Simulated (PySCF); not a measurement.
From results back to the method.

C3H3O2S (charge -1).
Cartesian coordinates in Å at the PBE0-D3(BJ)/def2-SVP level; atoms count from 1:
```
atom  x, y, z in Å
C1    -2.2954    0.2278   -0.0895
C2    -1.1281   -0.1202   -0.1504
C3     0.2541   -0.4844   -0.1343
S4     1.4250    0.6679    0.9920
O5     2.7092   -0.0841    0.7526
O6     1.3320    1.9664    0.2429
H7    -3.3127    0.5603   -0.0327
H8     0.7703   -0.3247   -1.0922
H9     0.4342   -1.5065    0.2296
```

The closed-shell ground state was solved 7 times with PySCF (density fitting, gas phase), always in the def2-SVPD basis (157 functions), with these functionals: B3LYP, BHandHLYP, CAM-B3LYP, HF, LDA, PBE0 and wB97X-D. The geometry's basis has no diffuse functions, a weakness for an anion.

```csv
row,total energy (Eh),HOMO (eV),LUMO (eV)
P,-660.9333,-0.20,3.04
Q,-664.2963,-2.46,4.66
R,-663.9638,-1.16,4.08
S,-664.2327,-2.28,4.48
T,-664.4210,-1.00,3.83
U,-662.1841,-4.00,5.63
V,-664.3004,-2.94,5.57
```

Problem. Which functional belongs to which row?

Solution. P = LDA, Q = CAM-B3LYP, R = PBE0, S = BHandHLYP, T = B3LYP, U = HF, V = wB97X-D. By rising HOMO–LUMO gap: LDA (LDA) 3.24 eV; B3LYP (global hybrid, 20 % exact exchange) 4.83 eV; PBE0 (global hybrid, 25 % exact exchange) 5.24 eV; BHandHLYP (global hybrid, 50 % exact exchange) 6.76 eV; CAM-B3LYP (range-separated hybrid) 7.12 eV; wB97X-D (range-separated hybrid) 8.51 eV; HF (all exact exchange) 9.63 eV. Total energies of different functionals aren't bounds to one another; each is stationary for its own functional.

One conformer stands for the species.

Note: wB97X-D ran without an empirical dispersion term, which enters the total energy and its gradient alone.

Wall time of the runs with 9 atoms in the input: TDDFT HF/def2-SVPD, 12 s; TDDFT LDA/def2-SVPD, 26 s; TDDFT PBE0/def2-SVPD, 29 s; TDDFT B3LYP/def2-SVPD, 30 s; TDDFT BHandHLYP/def2-SVPD, 31 s; TDDFT wB97X-D/def2-SVPD, 33 s; TDDFT CAM-B3LYP/def2-SVPD, 36 s. They ran on one thread (processor not recorded). This isn't a like-for-like benchmark.
